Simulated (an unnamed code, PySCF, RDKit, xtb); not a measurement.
**CH5FNO+: from the formula to a structure**

Task: start from the formula CH5FNO+ (charge +1), draw up candidate structures, narrow them down in stages, and characterise the one that lies lowest at 400 K.

The funnel: GFN2-xTB relaxations, single points with a density functional, relaxations at PBE0-D3(BJ)/def2-SVP, harmonic vibrations, and a last energy at a higher level. All values are calculated.

5 further runs of the same task are left out: 5 set aside as unsound or not needed.

### 1 Possible bonding patterns

All bonding patterns within simple valence rules are listed by program: one Lewis structure each, at most two rings and one unusual centre or charged pair. O–O, O–halogen and N–halogen bonds and N–N–N chains are not drawn. That gives 6 candidates.

| label | SMILES | spin |
| --- | --- | --- |
| c228 | N[OH+]CF | singlet |
| c338 | [NH3+]OCF | singlet |
| c368 | O[NH2+]CF | singlet |
| c447 | [NH3+][C@H](O)F | singlet |
| c561 | N[C@H]([OH2+])F | singlet |
| c883 | [OH2+]NCF | singlet |

Candidates are built by distance geometry, with a force field where one applies, in up to four conformers (letters a to d).

### 2 Search with GFN2-xTB

All 12 starts are relaxed the same way. One of them, c338a (enumerated, embedded by distance geometry and MMFF94), in full:

Input file start.xyz:

```xyz
9
c338a
C     -1.317330     0.615300    -1.046535
F     -1.691923     1.877959    -1.369522
N     -3.310689     1.050121     0.109358
O     -2.181803     0.181700     0.014957
H     -3.100635     1.954579    -0.309410
H     -4.110541     0.664749    -0.319401
H     -3.557241     1.166923     1.103010
H     -0.242367     0.600639    -0.714591
H     -1.395405    -0.018369    -1.912557
```

On the command line:

```sh
$ xtb start.xyz --gfn 2 --opt --chrg 1
```

Output (excerpt; [...] marks lines left out):

```text
* xtb version 6.7.1
[...]
          :  # basis functions                  21          :
[...]
          :  # electrons                        26          :
[...]
          :  Hamiltonian                  GFN2-xTB          :
[...]
          :  net charge                          1          :
          :  unpaired electrons                  0          :
[...]
   *** convergence criteria satisfied after 10 iterations ***
[...]
   *** GEOMETRY OPTIMIZATION CONVERGED AFTER 14 ITERATIONS ***
[...]
   *** convergence criteria satisfied after 3 iterations ***
[...]
         ::                     SUMMARY                     ::
         :::::::::::::::::::::::::::::::::::::::::::::::::::::
         :: total energy             -15.874281905661 Eh    ::
         :: gradient norm              0.000912760972 Eh/a0 ::
         :: HOMO-LUMO gap              7.653760841123 eV    ::
         ::.................................................::
         :: SCC energy               -15.970107787434 Eh    ::
         :: -> isotropic ES            0.146921299929 Eh    ::
         :: -> anisotropic ES         -0.001209118930 Eh    ::
         :: -> anisotropic XC         -0.001393095430 Eh    ::
         :: -> dispersion             -0.002418705496 Eh    ::
         :: repulsion energy           0.095825881774 Eh    ::
         :: add. restraining           0.000000000000 Eh    ::
         :: total charge               1.000000000000 e     ::
         :::::::::::::::::::::::::::::::::::::::::::::::::::::
[...]
        13        2.0000           -0.6554073             -17.8345 (HOMO)
        14                         -0.3741368             -10.1808 (LUMO)
[...]
     #   Z          covCN         q      C6AA      α(0)
     1   6          3.492     0.203    18.880     6.466
     2   9          0.784    -0.212    11.359     3.981
     3   7          3.495     0.021    20.871     6.785
     4   8          1.762    -0.160    16.710     5.520
     5   1          0.858     0.296     0.726     1.334
     6   1          0.858     0.281     0.774     1.378
     7   1          0.858     0.307     0.693     1.304
     8   1          0.924     0.162     1.314     1.793
     9   1          0.923     0.102     1.765     2.078
[...]
     #   Z sym  total        # sym  WBO       # sym  WBO       # sym  WBO
 ---------------------------------------------------------------------------
     1   6      3.838 --     4      0.974     2      0.964     9      0.951
                             8      0.925
     2   9      1.052 --     1      0.964
     3   7      3.713 --     4      0.987     6      0.900     7      0.892
                             5      0.892
     4   8      2.058 --     3      0.987     1      0.974
     5   1      0.912 --     3      0.892
     6   1      0.921 --     3      0.900
     7   1      0.906 --     3      0.892
     8   1      0.974 --     1      0.925
     9   1      0.990 --     1      0.951
 ---------------------------------------------------------------------------
[...]
molecular dipole:
                 x           y           z       tot (Debye)
 q only:       -5.993       1.424      -0.227
   full:       -6.223       1.398      -0.293      16.229
molecular quadrupole (traceless):
[...]
          | TOTAL ENERGY              -15.874281905661 Eh   |
          | GRADIENT NORM               0.000912760972 Eh/α |
          | HOMO-LUMO GAP               7.653760841123 eV   |
           -------------------------------------------------
[...]
```

### 3 Distinct minima at GFN2-xTB

12 of the 12 relaxations converged. 12 distinct structures remain:

| label | start | SMILES after | spin | energy (kcal/mol) | note |
| --- | --- | --- | --- | --- | --- |
| c447a | drawn | [NH3+][C@H](O)F | singlet | 0.0 |  |
| c561a | drawn | O.[NH2+]=CF | singlet | 10.0 | fell apart |
| c338a | drawn | [NH3+]OCF | singlet | 43.5 |  |
| c368a | drawn | O[NH2+]CF | singlet | 46.2 |  |
| c368c | drawn | O[NH2+]CF | singlet | 46.7 |  |
| c368b | drawn | O[NH2+]CF | singlet | 47.2 |  |
| c338b | drawn | [NH3+]OCF | singlet | 54.1 |  |
| c883c | drawn | [OH2+]NCF | singlet | 58.6 |  |
| c883b | drawn | [OH2+]NCF | singlet | 60.2 |  |
| c883a | drawn | [OH2+]NCF | singlet | 60.6 |  |
| c228a | drawn | N[OH+]CF | singlet | 66.6 |  |
| c228b | drawn | N[OH+]CF | singlet | 70.2 |  |

### 4 Single points on the low minima

A choice of the minima (the low ones first, few conformers of a pattern, up to a cap) and the lowest that fell apart get a single point at r2SCAN-D4/def2-SVP on the tight-binding geometry, and one at HF/STO-3G for comparison. The lowest singlets are also tried as triplets at the same geometry (label ending in t). The first, c447a:

Input file input.yaml:

```yaml
basis:
  gaussian:
    orbitals: def2-SVP
crystal:
  periodic: [false, false, false]
  atoms:
    - {symbol: C, position_ang: [-1.954998, 0.907608, -0.918441]}
    - {symbol: F, position_ang: [-0.757375, 1.195669, -0.354920]}
    - {symbol: "N", position_ang: [-2.982667, 1.344418, 0.102495]}
    - {symbol: O, position_ang: [-2.149285, -0.409119, -1.078464]}
    - {symbol: H, position_ang: [-2.854505, 0.750240, 0.941735]}
    - {symbol: H, position_ang: [-2.855482, 2.332950, 0.368013]}
    - {symbol: H, position_ang: [-3.936123, 1.186405, -0.256885]}
    - {symbol: H, position_ang: [-2.043960, 1.529115, -1.829856]}
    - {symbol: H, position_ang: [-1.467173, -0.849230, -1.606747]}
total_charge: 1
magnetization:
  spin_polarized: false
hamiltonian:
  xc: {name: r2SCAN}
  dispersion: d4
scf:
  lower_state_search: "off"
```

On the command line:

```sh
$ dft run input.yaml --threads 2 --pin off --max-ram 4350MiB --events-out events.jsonl --progress --plain --runs-dir runs
```

Output (excerpt; [...] marks lines left out):

```text
Warning: RAYON_NUM_THREADS=2 ignored (pool sized by the plan → 2); use --threads N
Functional definition: r2SCAN
  name "r2SCAN"
[...]
911 factors; their error is unknown
[...]
mean field -7356.11551515 eV, -270.3322590277 hartree, gradient 4.5e-6 eV, S^2 0.000000; 0 other end points of the search recorded, 0 dependent functions left out
reference -7356.11552208 eV, -270.3322592821 hartree; 17, 17 occupied and 64, 64 virtual orbitals, 911 factors
Total energy: -7356.13786813 eV, -270.3330804843 hartree
Checks for a lower state left out: stability, starts, cluster_reference, orbital_swaps, neighbouring_geometries, increment
```

Run time: 1 s. Hardware: 2 threads of Arm Neoverse V2, shared host.

Relative energies in kcal/mol, each column from its lowest structure that stays in one piece:

| label | SMILES | spin | GFN2-xTB | HF/STO-3G | r2SCAN-D4/def2-SVP |
| --- | --- | --- | --- | --- | --- |
| c447a | [NH3+][C@H](O)F | singlet | 0.0 | 0.0 | 0.0 |
| c561a | O.[NH2+]=CF | singlet | 10.0 | 24.5 | 13.4 |
| c338a | [NH3+]OCF | singlet | 43.5 | 29.1 | 54.6 |
| c368a | O[NH2+]CF | singlet | 46.2 | 36.8 | 58.1 |
| c368c | O[NH2+]CF | singlet | 46.7 | 38.8 | 59.7 |
| c338at | [NH3+]OCF | triplet | – | – | 207.3 |
| c447at | [NH3+][C@H](O)F | triplet | – | – | 208.9 |
| c368at | O[NH2+]CF | triplet | – | – | 226.4 |

### 5 Third filter: density-functional geometries

3 candidates are relaxed at PBE0-D3(BJ)/def2-SVP (chosen among the lowest in one piece). The first, c447a:

Input file input.yaml:

```yaml
crystal:
  periodic: [false, false, false]
  atoms:
    - symbol: C
      position_ang: [-1.954998, 0.907608, -0.918441]
    - symbol: F
      position_ang: [-0.757375, 1.195669, -0.354920]
    - symbol: "N"
      position_ang: [-2.982667, 1.344418, 0.102495]
    - symbol: O
      position_ang: [-2.149285, -0.409119, -1.078464]
    - symbol: H
      position_ang: [-2.854505, 0.750240, 0.941735]
    - symbol: H
      position_ang: [-2.855482, 2.332950, 0.368013]
    - symbol: H
      position_ang: [-3.936123, 1.186405, -0.256885]
    - symbol: H
      position_ang: [-2.043960, 1.529115, -1.829856]
    - symbol: H
      position_ang: [-1.467173, -0.849230, -1.606747]
basis:
  gaussian: {orbitals: def2-SVP}
total_charge: 1
hamiltonian: {xc: pbe0, dispersion: d3bj}
scf: {lower_state_search: "off"}
relax: {f_tol: 0.003}
```

On the command line:

```sh
$ dft run input.yaml --threads 2 --pin off --max-ram 4350MiB --events-out events.jsonl --progress --plain --runs-dir runs
```

Output (excerpt; [...] marks lines left out):

```text
Warning: RAYON_NUM_THREADS=2 ignored (pool sized by the plan → 2); use --threads N
[...]
Functional definition: PBE0
  name "PBE0"
[...]
881 factors; integrals over basis functions are off by at most 4.3e-4 eV
[...]
mean field -7352.17765457 eV, -270.1875453206 hartree, gradient 6.3e-6 eV, S^2 0.000000; 0 other end points of the search recorded, 0 dependent functions left out
[...]
reference -7352.17767301 eV, -270.1875459981 hartree; 17, 17 occupied and 64, 64 virtual orbitals, 881 factors
relax step   1: F+E_penalty+E_count = -7352.27790912 eV  Δ(F+E_penalty+E_count) = +0.000e0 eV  max|allowed force component| = 1.057e0 eV/Å  Δτ_max = 0.0000 Å  (13 SCF iters, accepted)
[...]
relax step   7: F+E_penalty+E_count = -7352.32100047 eV  Δ(F+E_penalty+E_count) = -3.212e-4 eV  max|allowed force component| = 2.043e-2 eV/Å  Δτ_max = 0.0123 Å  (19 SCF iters, accepted)
[...]
Atom 0 at    -1.908623     0.897376    -0.889214 Å, force     0.002221    -0.000862     0.001955 eV/Å
Atom 1 at    -0.753240     1.242695    -0.310145 Å, force    -0.000332     0.000127    -0.002602 eV/Å
Atom 2 at    -2.970459     1.333137     0.091669 Å, force    -0.000035    -0.000238     0.000849 eV/Å
Atom 3 at    -2.093992    -0.421000    -0.993101 Å, force    -0.000445    -0.002010     0.000657 eV/Å
Atom 4 at    -2.862856     0.773381     0.953001 Å, force    -0.001028    -0.000468    -0.001145 eV/Å
Atom 5 at    -2.875715     2.328546     0.336452 Å, force     0.000164     0.000176    -0.000268 eV/Å
Atom 6 at    -3.915747     1.160692    -0.278461 Å, force    -0.000525     0.001030    -0.000262 eV/Å
Atom 7 at    -2.032964     1.480998    -1.820088 Å, force    -0.000648     0.001061     0.000503 eV/Å
Atom 8 at    -1.587972    -0.807770    -1.723184 Å, force     0.000629     0.001184     0.000313 eV/Å
Dipole moment:    -0.879269     0.380023     0.049317 e Å
Checks for a lower state left out: stability, starts, cluster_reference, orbital_swaps, neighbouring_geometries, increment
```

Wall time 9.6 s (2 threads of Arm Neoverse V2, shared host).

Energy change by step (eV): 0.0000, -0.0272, -0.0355, -0.0386, -0.0421, -0.0428, -0.0431, -0.0431.

After the run. Bond lengths: C1–F2 1.338 Å, C1–N3 1.510 Å, C1–O4 1.335 Å, N3–H5 1.033 Å, N3–H6 1.029 Å, N3–H7 1.030 Å, C1–H8 1.106 Å, O4–H9 0.969 Å. Some angles: F2–C1–N3 104.6°, F2–C1–O4 114.1°, N3–C1–O4 103.8°, F2–C1–H8 109.0°, N3–C1–H8 108.4°, O4–C1–H8 116.1°, C1–N3–H5 108.2°, C1–N3–H6 111.6°, C1–N3–H7 111.3°, C1–O4–H9 112.3°.

### 6 After refinement

| label | spin | r2SCAN-D4/def2-SVP (kcal/mol) | PBE0-D3(BJ)/def2-SVP, relaxed (kcal/mol) | time |
| --- | --- | --- | --- | --- |
| c447a | singlet | 0.0 | 0.0 | 9.6 s |
| c338a | singlet | 54.6 | 54.5 | 9 s |
| c368a | singlet | 58.1 | 56.8 | 6.9 s |

c447a: Bond lengths: C1–F2 1.338 Å, C1–N3 1.510 Å, C1–O4 1.335 Å, N3–H5 1.033 Å, N3–H6 1.029 Å, N3–H7 1.030 Å, C1–H8 1.106 Å, O4–H9 0.969 Å. Some angles: F2–C1–N3 104.6°, F2–C1–O4 114.1°, N3–C1–O4 103.8°, F2–C1–H8 109.0°, N3–C1–H8 108.4°, O4–C1–H8 116.1°, C1–N3–H5 108.2°, C1–N3–H6 111.6°, C1–N3–H7 111.3°, C1–O4–H9 112.3°.

c338a: Bond lengths: C1–F2 1.344 Å, C1–O4 1.420 Å, N3–O4 1.382 Å, N3–H5 1.038 Å, N3–H6 1.037 Å, N3–H7 1.032 Å, C1–H8 1.099 Å, C1–H9 1.105 Å. Some angles: F2–C1–O4 108.0°, C1–O4–N3 111.1°, F2–C1–H8 112.2°, F2–C1–H9 109.5°, O4–C1–H8 103.5°, O4–C1–H9 111.0°, O4–N3–H5 110.5°, O4–N3–H6 112.4°, O4–N3–H7 106.3°, H8–C1–H9 112.4°.

c368a: Bond lengths: C1–F2 1.328 Å, C1–N3 1.512 Å, N3–O4 1.372 Å, O4–H5 0.974 Å, N3–H6 1.036 Å, N3–H7 1.036 Å, C1–H8 1.100 Å, C1–H9 1.100 Å. Some angles: F2–C1–N3 105.4°, C1–N3–O4 107.2°, F2–C1–H8 112.8°, F2–C1–H9 112.8°, N3–C1–H8 106.6°, N3–C1–H9 106.5°, C1–N3–H6 108.6°, C1–N3–H7 108.6°, O4–N3–H6 112.3°, O4–N3–H7 112.3°.

### 7 Are they minima? Harmonic frequencies

The lowest few in one piece go on as finalists. Harmonic vibrations at PBE0-D3(BJ)/def2-SVP test each finalist and give the zero-point energy and the thermal terms. The first, c447a:

Input file input.yaml:

```yaml
crystal:
  periodic: [false, false, false]
  atoms:
    - {symbol: C, position_ang: [-1.908623, 0.897376, -0.889214]}
    - {symbol: F, position_ang: [-0.753240, 1.242695, -0.310145]}
    - {symbol: N, position_ang: [-2.970459, 1.333137, 0.091669]}
    - {symbol: O, position_ang: [-2.093992, -0.421000, -0.993101]}
    - {symbol: H, position_ang: [-2.862856, 0.773381, 0.953001]}
    - {symbol: H, position_ang: [-2.875715, 2.328546, 0.336452]}
    - {symbol: H, position_ang: [-3.915747, 1.160692, -0.278461]}
    - {symbol: H, position_ang: [-2.032964, 1.480998, -1.820088]}
    - {symbol: H, position_ang: [-1.587972, -0.807770, -1.723184]}
basis:
  gaussian: {orbitals: def2-SVP}
total_charge: 1
hamiltonian: {xc: {name: PBE0}, dispersion: d3bj}
scf: {lower_state_search: off}
phonons: {}
```

On the command line:

```sh
$ dft run input.yaml --threads 2 --pin off --max-ram 4350MiB --events-out events.jsonl --progress --plain --runs-dir runs
```

Output (excerpt; [...] marks lines left out):

```text
Warning: RAYON_NUM_THREADS=2 ignored (pool sized by the plan → 2); use --threads N
[... 2 set-up lines as earlier in the session ...]
[...]
881 factors; integrals over basis functions are off by at most 4.6e-4 eV
[...]
mean field -7352.22050098 eV, -270.1891198971 hartree, gradient 6.5e-6 eV, S^2 0.000000; 0 other end points of the search recorded, 0 dependent functions left out
[...]
reference -7352.22051954 eV, -270.1891205789 hartree; 17, 17 occupied and 64, 64 virtual orbitals, 881 factors
[...]
881 factors; integrals over basis functions are off by at most 4.6e-4 eV
mean field -7352.22035956 eV, -270.1891147000 hartree, gradient 2.7e-6 eV, S^2 0.000000; 0 other end points of the search recorded, 0 dependent functions left out
[...]
reference -7352.22037812 eV, -270.1891153821 hartree; 17, 17 occupied and 64, 64 virtual orbitals, 881 factors
[...]
881 factors; integrals over basis functions are off by at most 4.6e-4 eV
[...]
Atom 2 at    -2.970459     1.333137     0.091669 Å, force    -0.000002    -0.000193     0.000776 eV/Å
Atom 3 at    -2.093992    -0.421000    -0.993101 Å, force    -0.000473    -0.002030     0.000661 eV/Å
Atom 4 at    -2.862856     0.773381     0.953001 Å, force    -0.001028    -0.000481    -0.001149 eV/Å
Atom 5 at    -2.875715     2.328546     0.336452 Å, force     0.000164     0.000173    -0.000271 eV/Å
Atom 6 at    -3.915747     1.160692    -0.278461 Å, force    -0.000541     0.001025    -0.000224 eV/Å
Atom 7 at    -2.032964     1.480998    -1.820088 Å, force    -0.000647     0.001070     0.000491 eV/Å
Atom 8 at    -1.587972    -0.807770    -1.723184 Å, force     0.000675     0.001231     0.000312 eV/Å
Dipole moment:    -0.879269     0.380025     0.049317 e Å
Vibrations: 201.31 326.66 419.46 485.04 617.75 857.70 1005.06 1034.63 1195.84 1257.70 1304.12 1406.36 1466.08 1486.59 1591.95 1604.89 3104.17 3398.44 3494.66 3523.21 3835.13 cm⁻¹, zero-point energy 2.083974 eV
Checks for a lower state left out: stability, starts, cluster_reference, orbital_swaps, neighbouring_geometries, increment
```

Wall time 44 s (2 threads of Arm Neoverse V2, shared host).

### 8 Zero-point energy and free-energy terms

At 400 K and 1 atm, ideal gas, rigid rotor and harmonic oscillator:

| label | SMILES | spin | point group | lowest mode (cm⁻¹) | zero-point (kcal/mol) | G − E (kcal/mol) |
| --- | --- | --- | --- | --- | --- | --- |
| c447a | [NH3+][C@H](O)F | singlet | C1 | 201 | 48.1 | 23.3 |
| c338a | [NH3+]OCF | singlet | C1 | 188 | 48.0 | 23.2 |
| c368a | O[NH2+]CF | singlet | Cs | 120 | 47.9 | 23.4 |

Chiral structures get −RT ln 2 for their mirror image.

### 9 Last filter: a higher level

Single points at CCSD(T)/def2-TZVP on the refined geometries decide the order.

c447a, CCSD(T)/def2-TZVP:

input.yaml: that of step 7 with these lines changed.

```diff
@@ -13,6 +13,10 @@
 basis:
-  gaussian: {orbitals: def2-SVP}
+  gaussian:
+    orbitals: def2-TZVP
 total_charge: 1
-hamiltonian: {xc: {name: PBE0}, dispersion: d3bj}
-scf: {lower_state_search: off}
-phonons: {}
+magnetization:
+  spin_polarized: false
+  initial_magnetization: 0
+correlation:
+  method: ccsd_t
+  frozen_orbitals: {F: 1, C: 1, "N": 1, O: 1, H: 0}
```

On the command line:

```sh
$ dft run input.yaml --threads 2 --pin off --max-ram 4350MiB --events-out events.jsonl --progress --plain --runs-dir runs
```

Output (excerpt; [...] marks lines left out):

```text
Warning: RAYON_NUM_THREADS=2 ignored (pool sized by the plan → 2); use --threads N
Functional definition: HF
  name "HF"
[...]
1073 factors; integrals over basis functions are off by at most 1.1e-3 eV
[...]
mean field -7330.97058826 eV, -269.4082000083 hartree, gradient 2.4e-6 eV, S^2 0.000000; 0 other end points of the search recorded, 0 dependent functions left out
4 core orbitals not correlated: weight in the atoms' cores, before any rotation towards them, 1.000 or more for the frozen orbitals, at most 0.000 for the correlated occupied ones
reference -7330.97058826 eV, -269.4082000083 hartree; 13, 13 occupied and 137, 137 virtual orbitals, 1073 factors
second order -23.17804853 eV of doubles, -0.00000000 eV of singles
cycle   1  -23.20464268 eV  change   -2.7e-2 eV  update   8.8e-2
[...]
cycle   9  -23.77407058 eV  change    1.6e-6 eV  update   1.3e-5
perturbative correction -0.78725143 eV, -0.0289309566 hartree
Total energy: -7355.53191027 eV, -270.3108119439 hartree
```

Run time: 29 s. Hardware: 2 threads of Arm Neoverse V2, shared host; peak memory 1.2 GiB.

### 10 c338a at CCSD(T)/def2-TZVP

Input file input.yaml:

```yaml
crystal:
  periodic: [false, false, false]
  atoms:
    - {symbol: C, position_ang: [-1.315340, 0.675104, -1.038098]}
    - {symbol: F, position_ang: [-1.378594, 1.970780, -1.390163]}
    - {symbol: N, position_ang: [-3.292730, 1.027975, 0.104287]}
    - {symbol: O, position_ang: [-2.010349, 0.520797, 0.190584]}
    - {symbol: H, position_ang: [-3.279796, 1.978529, -0.313357]}
    - {symbol: H, position_ang: [-3.924107, 0.414543, -0.443263]}
    - {symbol: H, position_ang: [-3.645814, 1.090760, 1.071809]}
    - {symbol: H, position_ang: [-0.291052, 0.359613, -0.795138]}
    - {symbol: H, position_ang: [-1.770152, 0.055497, -1.831352]}
basis:
  gaussian:
    orbitals: def2-TZVP
total_charge: 1
magnetization:
  spin_polarized: false
  initial_magnetization: 0
correlation:
  method: ccsd_t
  frozen_orbitals: {F: 1, C: 1, "N": 1, O: 1, H: 0}
```

On the command line:

```sh
$ dft run input.yaml --threads 2 --pin off --max-ram 4350MiB --events-out events.jsonl --progress --plain --runs-dir runs
```

Output (excerpt; [...] marks lines left out):

```text
Warning: RAYON_NUM_THREADS=2 ignored (pool sized by the plan → 2); use --threads N
[... 2 set-up lines as earlier in the session ...]
[...]
1073 factors; integrals over basis functions are off by at most 1.1e-3 eV
[...]
mean field -7328.61719443 eV, -269.3217143803 hartree, gradient 7.0e-6 eV, S^2 0.000000; 0 other end points of the search recorded, 0 dependent functions left out
4 core orbitals not correlated: weight in the atoms' cores, before any rotation towards them, 1.000 or more for the frozen orbitals, at most 0.000 for the correlated occupied ones
reference -7328.61719443 eV, -269.3217143803 hartree; 13, 13 occupied and 137, 137 virtual orbitals, 1073 factors
second order -23.13466990 eV of doubles, -0.00000000 eV of singles
cycle   1  -23.20648743 eV  change   -7.2e-2 eV  update   9.1e-2
[...]
cycle   9  -23.82438266 eV  change   -1.6e-5 eV  update   2.7e-5
perturbative correction -0.80646584 eV, -0.0296370729 hartree
Total energy: -7353.24804293 eV, -270.2268813671 hartree
```

Run time: 28 s. Hardware: 2 threads of Arm Neoverse V2, shared host; peak memory 1.2 GiB.

(Part 1 of 2 ends here.)
